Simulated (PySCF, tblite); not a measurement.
# AlH₄PSi: diradical character, part 2 of 4

tblite 0.8.0 and PySCF 2.14.0. Atoms count from 0. Earlier steps stand in the parts before.

### Step 7. Diradical character: HF/def2-SVP, geometry of multiplicity 3

Job settings and geometry (Å):

```
{"job": {"kind": "bs", "xc": "HF", "basis": "def2-SVP", "rks": true, "grid": 1}, "charge": 0, "high_spin_multiplicity": 3}
Si     0.218913     0.540917    -0.564791
P      1.909613    -0.640758     0.363018
Al    -2.001761     0.323482     0.326884
H      2.437108    -1.168466    -0.856883
H      2.854930     0.429597     0.430158
H     -3.155174     1.190708    -0.336359
H     -2.263428    -0.675480     1.537673
```

Level: HF/def2-SVP high-spin, broken-symmetry and restricted single points, gas phase.

The log of the run:

```text
high-spin state, multiplicity 3
final grid: 57232 points
cycle   1  E = -873.5222144302  dE = -2.679e-01  |g| = 1.834e-01  |ddm| = 1.755e+00
cycle   2  E = -873.5699395116  dE = -4.773e-02  |g| = 6.561e-02  |ddm| = 4.376e-01
cycle   3  E = -873.5785418788  dE = -8.602e-03  |g| = 2.869e-02  |ddm| = 1.860e-01
cycle   4  E = -873.5809038571  dE = -2.362e-03  |g| = 1.330e-02  |ddm| = 9.926e-02
cycle   5  E = -873.5816309411  dE = -7.271e-04  |g| = 6.880e-03  |ddm| = 5.570e-02
cycle   6  E = -873.5818682422  dE = -2.373e-04  |g| = 2.930e-03  |ddm| = 3.848e-02
cycle   7  E = -873.5819083139  dE = -4.007e-05  |g| = 1.196e-03  |ddm| = 1.657e-02
cycle   8  E = -873.5819145131  dE = -6.199e-06  |g| = 4.689e-04  |ddm| = 6.893e-03
cycle   9  E = -873.5819153907  dE = -8.775e-07  |g| = 1.874e-04  |ddm| = 2.574e-03
cycle  10  E = -873.5819155340  dE = -1.434e-07  |g| = 6.305e-05  |ddm| = 1.124e-03
cycle  11  E = -873.5819155488  dE = -1.472e-08  |g| = 2.149e-05  |ddm| = 3.630e-04
cycle  12  E = -873.5819155501  dE = -1.386e-09  |g| = 8.388e-06  |ddm| = 1.011e-04
converged SCF energy = -873.5819155501

broken-symmetry state, M_S = 0, start: spins of the second site flipped
final grid: 29064 points
cycle   1  E = -873.5641387501  dE = -8.961e-03  |g| = 3.194e-02  |ddm| = 1.787e-01
cycle   2  E = -873.5658263302  dE = -1.688e-03  |g| = 1.514e-02  |ddm| = 7.488e-02
cycle   3  E = -873.5664401345  dE = -6.138e-04  |g| = 5.103e-03  |ddm| = 6.283e-02
cycle   4  E = -873.5665458897  dE = -1.058e-04  |g| = 2.232e-03  |ddm| = 2.724e-02
cycle   5  E = -873.5665669215  dE = -2.103e-05  |g| = 9.545e-04  |ddm| = 1.369e-02
cycle   6  E = -873.5665714281  dE = -4.507e-06  |g| = 4.090e-04  |ddm| = 7.260e-03
cycle   7  E = -873.5665723587  dE = -9.307e-07  |g| = 2.371e-04  |ddm| = 2.585e-03
cycle   8  E = -873.5665727775  dE = -4.188e-07  |g| = 1.564e-04  |ddm| = 1.652e-03
cycle   9  E = -873.5665729954  dE = -2.179e-07  |g| = 1.284e-04  |ddm| = 1.044e-03
cycle  10  E = -873.5665731305  dE = -1.351e-07  |g| = 1.238e-04  |ddm| = 6.474e-04
cycle  11  E = -873.5665732514  dE = -1.209e-07  |g| = 1.234e-04  |ddm| = 5.744e-04
cycle  12  E = -873.5665732800  dE = -2.852e-08  |g| = 1.235e-04  |ddm| = 1.346e-04
cycle  13  E = -873.5665728107  dE =  4.693e-07  |g| = 1.213e-04  |ddm| = 2.237e-03
cycle  14  E = -873.5665709565  dE =  1.854e-06  |g| = 1.119e-04  |ddm| = 9.393e-03
cycle  15  E = -873.5665663907  dE =  4.566e-06  |g| = 1.216e-04  |ddm| = 2.913e-02
cycle  16  E = -873.5665665258  dE = -1.351e-07  |g| = 1.252e-04  |ddm| = 1.091e-03
cycle  17  E = -873.5665653703  dE =  1.155e-06  |g| = 1.347e-04  |ddm| = 9.847e-03
cycle  18  E = -873.5665651857  dE =  1.846e-07  |g| = 1.601e-04  |ddm| = 1.670e-03
cycle  19  E = -873.5665646350  dE =  5.507e-07  |g| = 1.673e-04  |ddm| = 5.653e-03
cycle  20  E = -873.5665646329  dE =  2.091e-09  |g| = 1.907e-04  |ddm| = 1.757e-04
cycle  21  E = -873.5665630083  dE =  1.625e-06  |g| = 2.148e-04  |ddm| = 2.538e-02
cycle  22  E = -873.5665629832  dE =  2.509e-08  |g| = 1.335e-04  |ddm| = 2.298e-03
cycle  23  E = -873.5665628374  dE =  1.458e-07  |g| = 2.100e-05  |ddm| = 8.326e-03
cycle  24  E = -873.5665628040  dE =  3.343e-08  |g| = 1.665e-05  |ddm| = 4.439e-03
cycle  25  E = -873.5665628027  dE =  1.218e-09  |g| = 1.298e-05  |ddm| = 7.835e-04
converged SCF energy = -873.5665628027

<S^2> high spin = 2.0174, broken symmetry = 1.0347
E(HS) - E(BS) = -3369.54 cm-1
J_noodleman = 3369.54 cm-1
J_unprojected = 1684.77 cm-1
J_yamaguchi = 3429.03 cm-1

restricted closed-shell singlet
final grid: 29064 points
cycle   1  E = -873.5333698837  dE = -8.635e-03  |g| = 2.670e-02  |ddm| = 3.245e-01
cycle   2  E = -873.5337911938  dE = -4.213e-04  |g| = 7.804e-03  |ddm| = 7.754e-02
cycle   3  E = -873.5338520693  dE = -6.088e-05  |g| = 2.994e-03  |ddm| = 3.064e-02
cycle   4  E = -873.5338631711  dE = -1.110e-05  |g| = 6.848e-04  |ddm| = 1.599e-02
cycle   5  E = -873.5338639827  dE = -8.116e-07  |g| = 1.993e-04  |ddm| = 5.020e-03
cycle   6  E = -873.5338640783  dE = -9.564e-08  |g| = 1.069e-04  |ddm| = 1.546e-03
cycle   7  E = -873.5338641236  dE = -4.526e-08  |g| = 8.523e-05  |ddm| = 7.048e-04
cycle   8  E = -873.5338641697  dE = -4.614e-08  |g| = 7.686e-05  |ddm| = 6.354e-04
cycle   9  E = -873.5338642753  dE = -1.055e-07  |g| = 5.904e-05  |ddm| = 1.706e-03
cycle  10  E = -873.5338643996  dE = -1.243e-07  |g| = 2.064e-05  |ddm| = 3.655e-03
cycle  11  E = -873.5338644101  dE = -1.052e-08  |g| = 4.435e-06  |ddm| = 1.253e-03
cycle  12  E = -873.5338644102  dE = -1.498e-10  |g| = 1.202e-06  |ddm| = 1.441e-04
converged SCF energy = -873.5338644102
```

Run time: 2.3 s. Hardware: 1 thread of Arm Neoverse N1, shared host.

In short:

```csv
quantity,value
J (Yamaguchi),3429 cm⁻¹
"low less high spin, projected",19.8 kcal/mol
closed shell less high spin (no spin gap: the broken-symmetry state lies far lower),30.2 kcal/mol
```

### Step 8. Diradical character: TPSSh/def2-SVP, geometry of multiplicity 3

The job, as its differences from that of step 7:

```diff
@@ -1,2 +1,2 @@
-{"job": {"kind": "bs", "xc": "HF", "basis": "def2-SVP", "rks": true, "grid": 1}, "charge": 0, "high_spin_multiplicity": 3}
+{"job": {"kind": "bs", "xc": "TPSSh", "basis": "def2-SVP", "rks": true, "grid": 2}, "charge": 0, "high_spin_multiplicity": 3}
 Si     0.218913     0.540917    -0.564791
```

Method: TPSSh/def2-SVP high-spin, broken-symmetry and restricted single points, gas phase.

The log of the run:

```text
high-spin state, multiplicity 3
final grid: 57232 points
cycle   1  E = -875.3794748422  dE = -1.606e-02  |g| = 2.552e-02  |ddm| = 3.120e-01
cycle   2  E = -875.3798013874  dE = -3.265e-04  |g| = 2.147e-02  |ddm| = 9.524e-02
cycle   3  E = -875.3802386611  dE = -4.373e-04  |g| = 5.683e-03  |ddm| = 4.995e-02
cycle   4  E = -875.3802692842  dE = -3.062e-05  |g| = 2.599e-03  |ddm| = 1.543e-02
cycle   5  E = -875.3802760800  dE = -6.796e-06  |g| = 7.847e-04  |ddm| = 5.909e-03
cycle   6  E = -875.3802770388  dE = -9.588e-07  |g| = 2.632e-04  |ddm| = 2.925e-03
cycle   7  E = -875.3802771331  dE = -9.430e-08  |g| = 8.316e-05  |ddm| = 7.800e-04
cycle   8  E = -875.3802771417  dE = -8.595e-09  |g| = 4.567e-05  |ddm| = 3.089e-04
converged SCF energy = -875.3802771417

broken-symmetry state, M_S = 0, start: spins of the second site flipped
final grid: 57232 points
cycle   1  E = -875.3707498773  dE = -3.931e-03  |g| = 1.062e-02  |ddm| = 1.603e-01
cycle   2  E = -875.3708838231  dE = -1.339e-04  |g| = 7.918e-03  |ddm| = 3.896e-02
cycle   3  E = -875.3709303959  dE = -4.657e-05  |g| = 4.570e-03  |ddm| = 2.267e-02
cycle   4  E = -875.3709522685  dE = -2.187e-05  |g| = 8.213e-04  |ddm| = 1.058e-02
cycle   5  E = -875.3709532416  dE = -9.731e-07  |g| = 3.876e-04  |ddm| = 2.690e-03
cycle   6  E = -875.3709536275  dE = -3.859e-07  |g| = 2.126e-04  |ddm| = 1.739e-03
cycle   7  E = -875.3709538633  dE = -2.358e-07  |g| = 1.316e-04  |ddm| = 1.233e-03
cycle   8  E = -875.3709540509  dE = -1.875e-07  |g| = 1.260e-04  |ddm| = 1.084e-03
cycle   9  E = -875.3709543364  dE = -2.855e-07  |g| = 1.222e-04  |ddm| = 1.690e-03
cycle  10  E = -875.3709552727  dE = -9.363e-07  |g| = 1.119e-04  |ddm| = 5.905e-03
cycle  11  E = -875.3709581940  dE = -2.921e-06  |g| = 7.875e-05  |ddm| = 2.516e-02
cycle  12  E = -875.3709588317  dE = -6.376e-07  |g| = 5.928e-05  |ddm| = 9.191e-03
cycle  13  E = -875.3709592678  dE = -4.361e-07  |g| = 6.099e-05  |ddm| = 1.038e-02
cycle  14  E = -875.3709593418  dE = -7.404e-08  |g| = 1.861e-05  |ddm| = 2.869e-03
cycle  15  E = -875.3709594144  dE = -7.261e-08  |g| = 1.629e-05  |ddm| = 6.641e-03
cycle  16  E = -875.3709594154  dE = -9.513e-10  |g| = 7.472e-06  |ddm| = 5.314e-04
converged SCF energy = -875.3709594154

<S^2> high spin = 2.0071, broken symmetry = 1.0126
E(HS) - E(BS) = -2045.00 cm-1
J_noodleman = 2045.00 cm-1
J_unprojected = 1022.50 cm-1
J_yamaguchi = 2056.17 cm-1

restricted closed-shell singlet
final grid: 57232 points
cycle   1  E = -875.2817480969  dE =  5.331e-02  |g| = 3.015e-01  |ddm| = 2.083e+00
cycle   2  E = -875.2232205232  dE =  5.853e-02  |g| = 4.747e-01  |ddm| = 2.312e+00
cycle   3  E = -875.3311421399  dE = -1.079e-01  |g| = 1.366e-01  |ddm| = 8.893e-01
cycle   4  E = -875.3402069946  dE = -9.065e-03  |g| = 5.926e-02  |ddm| = 3.387e-01
cycle   5  E = -875.3419427841  dE = -1.736e-03  |g| = 1.478e-02  |ddm| = 1.842e-01
cycle   6  E = -875.3421291142  dE = -1.863e-04  |g| = 9.060e-03  |ddm| = 1.070e-01
cycle   7  E = -875.3422190286  dE = -8.991e-05  |g| = 7.361e-03  |ddm| = 6.546e-02
cycle   8  E = -875.3423453945  dE = -1.264e-04  |g| = 7.939e-03  |ddm| = 1.376e-01
cycle   9  E = -875.3424474638  dE = -1.021e-04  |g| = 4.495e-03  |ddm| = 1.519e-01
cycle  10  E = -875.3424467291  dE =  7.346e-07  |g| = 3.665e-03  |ddm| = 1.994e-02
cycle  11  E = -875.3424664691  dE = -1.974e-05  |g| = 5.481e-04  |ddm| = 6.653e-02
cycle  12  E = -875.3424669091  dE = -4.400e-07  |g| = 3.037e-04  |ddm| = 1.808e-02
cycle  13  E = -875.3424669501  dE = -4.098e-08  |g| = 2.216e-04  |ddm| = 8.148e-03
cycle  14  E = -875.3424670042  dE = -5.409e-08  |g| = 1.492e-05  |ddm| = 3.411e-03
cycle  15  E = -875.3424670044  dE = -2.594e-10  |g| = 3.319e-06  |ddm| = 2.912e-04
converged SCF energy = -875.3424670044
```

Wall time 23 s (1 thread of Arm Neoverse N1, shared host).

In short:

```csv
quantity,value
J (Yamaguchi),2056 cm⁻¹
"low less high spin, projected",11.8 kcal/mol
closed shell less high spin (no spin gap: the broken-symmetry state lies far lower),23.7 kcal/mol
```

### Step 9. Diradical character: M06-2X/def2-SVP, geometry of multiplicity 3

The job, as its differences from that of step 8:

```diff
@@ -1,2 +1,2 @@
-{"job": {"kind": "bs", "xc": "TPSSh", "basis": "def2-SVP", "rks": true, "grid": 2}, "charge": 0, "high_spin_multiplicity": 3}
+{"job": {"kind": "bs", "xc": "M06-2X", "basis": "def2-SVP", "rks": true, "grid": 2}, "charge": 0, "high_spin_multiplicity": 3}
 Si     0.218913     0.540917    -0.564791
```

Method: M06-2X/def2-SVP high-spin, broken-symmetry and restricted single points, gas phase.

The log of the run:

```text
high-spin state, multiplicity 3
final grid: 57232 points
cycle   1  E = -875.2574863677  dE = -1.271e-02  |g| = 2.483e-02  |ddm| = 2.728e-01
cycle   2  E = -875.2583609994  dE = -8.746e-04  |g| = 1.156e-02  |ddm| = 6.732e-02
cycle   3  E = -875.2585392758  dE = -1.783e-04  |g| = 4.918e-03  |ddm| = 3.163e-02
cycle   4  E = -875.2586059163  dE = -6.664e-05  |g| = 1.699e-03  |ddm| = 1.822e-02
cycle   5  E = -875.2586173709  dE = -1.145e-05  |g| = 7.001e-04  |ddm| = 8.580e-03
cycle   6  E = -875.2586196112  dE = -2.240e-06  |g| = 2.457e-04  |ddm| = 4.082e-03
cycle   7  E = -875.2586198233  dE = -2.121e-07  |g| = 8.924e-05  |ddm| = 1.292e-03
cycle   8  E = -875.2586198471  dE = -2.378e-08  |g| = 2.600e-05  |ddm| = 3.805e-04
cycle   9  E = -875.2586198502  dE = -3.075e-09  |g| = 8.074e-06  |ddm| = 1.399e-04
converged SCF energy = -875.2586198502

broken-symmetry state, M_S = 0, start: spins of the second site flipped
final grid: 57232 points
cycle   1  E = -875.2462290266  dE = -2.709e-03  |g| = 1.130e-02  |ddm| = 1.167e-01
cycle   2  E = -875.2465228161  dE = -2.938e-04  |g| = 4.304e-03  |ddm| = 3.866e-02
cycle   3  E = -875.2465855622  dE = -6.275e-05  |g| = 2.172e-03  |ddm| = 2.124e-02
cycle   4  E = -875.2465938972  dE = -8.335e-06  |g| = 8.173e-04  |ddm| = 6.788e-03
cycle   5  E = -875.2465967427  dE = -2.845e-06  |g| = 3.181e-04  |ddm| = 5.173e-03
cycle   6  E = -875.2465969741  dE = -2.315e-07  |g| = 1.024e-04  |ddm| = 1.392e-03
cycle   7  E = -875.2465970298  dE = -5.568e-08  |g| = 7.163e-05  |ddm| = 4.916e-04
cycle   8  E = -875.2465970733  dE = -4.354e-08  |g| = 6.040e-05  |ddm| = 4.109e-04
cycle   9  E = -875.2465971193  dE = -4.596e-08  |g| = 5.910e-05  |ddm| = 4.423e-04
cycle  10  E = -875.2465971786  dE = -5.931e-08  |g| = 5.793e-05  |ddm| = 5.802e-04
cycle  11  E = -875.2465975401  dE = -3.615e-07  |g| = 5.144e-05  |ddm| = 3.813e-03
cycle  12  E = -875.2465983036  dE = -7.635e-07  |g| = 3.357e-05  |ddm| = 1.082e-02
cycle  13  E = -875.2465986662  dE = -3.626e-07  |g| = 2.067e-05  |ddm| = 1.008e-02
cycle  14  E = -875.2465987099  dE = -4.377e-08  |g| = 1.029e-05  |ddm| = 2.997e-03
cycle  15  E = -875.2465987226  dE = -1.272e-08  |g| = 5.245e-06  |ddm| = 2.182e-03
cycle  16  E = -875.2465987234  dE = -7.217e-10  |g| = 2.435e-06  |ddm| = 4.650e-04
converged SCF energy = -875.2465987234

<S^2> high spin = 2.0051, broken symmetry = 1.0082
E(HS) - E(BS) = -2638.33 cm-1
J_noodleman = 2638.33 cm-1
J_unprojected = 1319.17 cm-1
J_yamaguchi = 2646.47 cm-1

restricted closed-shell singlet
final grid: 57232 points
cycle   1  E = -875.2266857521  dE = -6.689e-03  |g| = 4.278e-02  |ddm| = 4.005e-01
cycle   2  E = -875.2272953223  dE = -6.096e-04  |g| = 2.249e-02  |ddm| = 1.470e-01
cycle   3  E = -875.2275257266  dE = -2.304e-04  |g| = 2.532e-03  |ddm| = 5.194e-02
cycle   4  E = -875.2275294130  dE = -3.686e-06  |g| = 8.705e-04  |ddm| = 9.284e-03
cycle   5  E = -875.2275299489  dE = -5.359e-07  |g| = 2.666e-04  |ddm| = 3.198e-03
cycle   6  E = -875.2275300184  dE = -6.954e-08  |g| = 6.111e-05  |ddm| = 1.340e-03
cycle   7  E = -875.2275300331  dE = -1.472e-08  |g| = 3.883e-05  |ddm| = 4.925e-04
cycle   8  E = -875.2275300441  dE = -1.095e-08  |g| = 3.595e-05  |ddm| = 3.604e-04
cycle   9  E = -875.2275300580  dE = -1.395e-08  |g| = 3.467e-05  |ddm| = 4.698e-04
cycle  10  E = -875.2275300827  dE = -2.461e-08  |g| = 3.195e-05  |ddm| = 8.766e-04
cycle  11  E = -875.2275301815  dE = -9.888e-08  |g| = 1.908e-05  |ddm| = 4.767e-03
cycle  12  E = -875.2275302214  dE = -3.987e-08  |g| = 4.704e-06  |ddm| = 4.731e-03
cycle  13  E = -875.2275302223  dE = -9.104e-10  |g| = 1.780e-06  |ddm| = 6.467e-04
converged SCF energy = -875.2275302223
```

Wall time 21 s (1 thread of Arm Neoverse N1, shared host).

From this job:

```csv
quantity,value
J (Yamaguchi),2646 cm⁻¹
"low less high spin, projected",15.2 kcal/mol
closed shell less high spin (no spin gap: the broken-symmetry state lies far lower),19.5 kcal/mol
```

### Step 10. Diradical character: M06-2X/cc-pVDZ, geometry of multiplicity 3

The job, as its differences from that of step 9:

```diff
@@ -1,2 +1,2 @@
-{"job": {"kind": "bs", "xc": "M06-2X", "basis": "def2-SVP", "rks": true, "grid": 2}, "charge": 0, "high_spin_multiplicity": 3}
+{"job": {"kind": "bs", "xc": "M06-2X", "basis": "cc-pVDZ", "rks": true, "grid": 2, "x2c": false}, "charge": 0, "high_spin_multiplicity": 3}
 Si     0.218913     0.540917    -0.564791
```

Level: M06-2X/cc-pVDZ high-spin, broken-symmetry and restricted single points, gas phase.

The log of the run:

```text
high-spin state, multiplicity 3
coarse grid: 29064 points
cycle   1  E = -875.4989957978  dE = -9.189e-02  |g| = 1.077e-01  |ddm| = 3.062e+00
cycle   2  E = -875.5116555448  dE = -1.266e-02  |g| = 6.519e-02  |ddm| = 6.897e-01
cycle   3  E = -875.5159736734  dE = -4.318e-03  |g| = 2.366e-02  |ddm| = 2.802e-01
cycle   4  E = -875.5169539332  dE = -9.803e-04  |g| = 7.697e-03  |ddm| = 1.154e-01
cycle   5  E = -875.5171773941  dE = -2.235e-04  |g| = 3.436e-03  |ddm| = 5.412e-02
cycle   6  E = -875.5172344577  dE = -5.706e-05  |g| = 1.163e-03  |ddm| = 3.555e-02
cycle   7  E = -875.5172390451  dE = -4.587e-06  |g| = 5.200e-04  |ddm| = 9.991e-03
final grid: 57232 points
cycle   8  E = -875.5164411846  dE = -3.498e-06  |g| = 5.877e-04  |ddm| = 1.053e-02
cycle   9  E = -875.5164415116  dE = -3.270e-07  |g| = 4.376e-04  |ddm| = 3.935e-03
cycle  10  E = -875.5164417031  dE = -1.915e-07  |g| = 9.914e-05  |ddm| = 1.606e-03
cycle  11  E = -875.5164417453  dE = -4.221e-08  |g| = 4.722e-05  |ddm| = 8.641e-04
cycle  12  E = -875.5164417532  dE = -7.865e-09  |g| = 2.254e-05  |ddm| = 3.564e-04
converged SCF energy = -875.5164417532

broken-symmetry state, M_S = 0, start: spins of the second site flipped
final grid: 57232 points
cycle   1  E = -875.5045883705  dE = -2.597e-03  |g| = 1.085e-02  |ddm| = 2.014e-01
cycle   2  E = -875.5048655148  dE = -2.771e-04  |g| = 4.164e-03  |ddm| = 5.690e-02
cycle   3  E = -875.5049223291  dE = -5.681e-05  |g| = 2.246e-03  |ddm| = 3.034e-02
cycle   4  E = -875.5049307894  dE = -8.460e-06  |g| = 7.666e-04  |ddm| = 1.000e-02
cycle   5  E = -875.5049332577  dE = -2.468e-06  |g| = 3.351e-04  |ddm| = 7.172e-03
cycle   6  E = -875.5049334991  dE = -2.414e-07  |g| = 9.573e-05  |ddm| = 2.423e-03
cycle   7  E = -875.5049335394  dE = -4.026e-08  |g| = 5.901e-05  |ddm| = 6.800e-04
cycle   8  E = -875.5049335685  dE = -2.919e-08  |g| = 4.735e-05  |ddm| = 5.407e-04
cycle   9  E = -875.5049335943  dE = -2.576e-08  |g| = 4.615e-05  |ddm| = 4.769e-04
cycle  10  E = -875.5049336238  dE = -2.948e-08  |g| = 4.533e-05  |ddm| = 5.525e-04
cycle  11  E = -875.5049337663  dE = -1.426e-07  |g| = 4.242e-05  |ddm| = 2.792e-03
cycle  12  E = -875.5049341212  dE = -3.549e-07  |g| = 3.422e-05  |ddm| = 8.097e-03
cycle  13  E = -875.5049345656  dE = -4.444e-07  |g| = 2.250e-05  |ddm| = 1.593e-02
cycle  14  E = -875.5049346533  dE = -8.776e-08  |g| = 1.243e-05  |ddm| = 6.744e-03
cycle  15  E = -875.5049346776  dE = -2.427e-08  |g| = 6.768e-06  |ddm| = 4.263e-03
cycle  16  E = -875.5049346806  dE = -2.986e-09  |g| = 2.581e-06  |ddm| = 1.691e-03
converged SCF energy = -875.5049346806

<S^2> high spin = 2.0055, broken symmetry = 1.0080
E(HS) - E(BS) = -2525.51 cm-1
J_noodleman = 2525.51 cm-1
J_unprojected = 1262.76 cm-1
J_yamaguchi = 2531.87 cm-1

restricted closed-shell singlet
final grid: 57232 points
cycle   1  E = -875.4858189115  dE = -6.600e-03  |g| = 4.368e-02  |ddm| = 6.043e-01
cycle   2  E = -875.4864731537  dE = -6.542e-04  |g| = 2.421e-02  |ddm| = 2.591e-01
cycle   3  E = -875.4867545969  dE = -2.814e-04  |g| = 2.413e-03  |ddm| = 8.927e-02
cycle   4  E = -875.4867580468  dE = -3.450e-06  |g| = 8.090e-04  |ddm| = 1.123e-02
cycle   5  E = -875.4867585295  dE = -4.828e-07  |g| = 2.773e-04  |ddm| = 4.341e-03
cycle   6  E = -875.4867586049  dE = -7.535e-08  |g| = 6.953e-05  |ddm| = 1.588e-03
cycle   7  E = -875.4867586281  dE = -2.318e-08  |g| = 4.883e-05  |ddm| = 7.483e-04
cycle   8  E = -875.4867586481  dE = -2.003e-08  |g| = 4.663e-05  |ddm| = 6.765e-04
cycle   9  E = -875.4867586836  dE = -3.548e-08  |g| = 4.396e-05  |ddm| = 1.251e-03
cycle  10  E = -875.4867588012  dE = -1.176e-07  |g| = 3.847e-05  |ddm| = 4.752e-03
cycle  11  E = -875.4867589480  dE = -1.468e-07  |g| = 2.154e-05  |ddm| = 8.708e-03
cycle  12  E = -875.4867590044  dE = -5.635e-08  |g| = 6.410e-06  |ddm| = 7.980e-03
cycle  13  E = -875.4867590067  dE = -2.324e-09  |g| = 1.798e-06  |ddm| = 1.734e-03
converged SCF energy = -875.4867590067
```

It took 26 s on 1 thread of Arm Neoverse N1, shared host.

From this job:

```csv
quantity,value
J (Yamaguchi),2532 cm⁻¹
"low less high spin, projected",14.5 kcal/mol
closed shell less high spin (no spin gap: the broken-symmetry state lies far lower),18.6 kcal/mol
```

[end of part 2 of 4]
